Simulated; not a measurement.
Cubic perovskite KNbO3 (cubic high-temperature phase)

The numbers are results of r²SCAN-D4 (PAW), not measurements.

Numerical settings: plane-wave cutoff 560 eV, 8×8×8 k mesh, Fermi–Dirac smearing 0.01 eV, no spin polarisation, scalar-relativistic PAW data made under PBE.

Cell: relaxed at this level.

```
Item                                                 Value
-------------------------------------------  -------------
volume per atom                              12.71 Å³/atom
lattice parameter a                                3.990 Å
band gap                                           1.96 eV
smallest direct gap on the k points sampled        2.64 eV
```

Note: the relaxation could not lower the start's symmetry, so the cell can be a saddle point above a distorted one.

Spin–orbit coupling is not included.
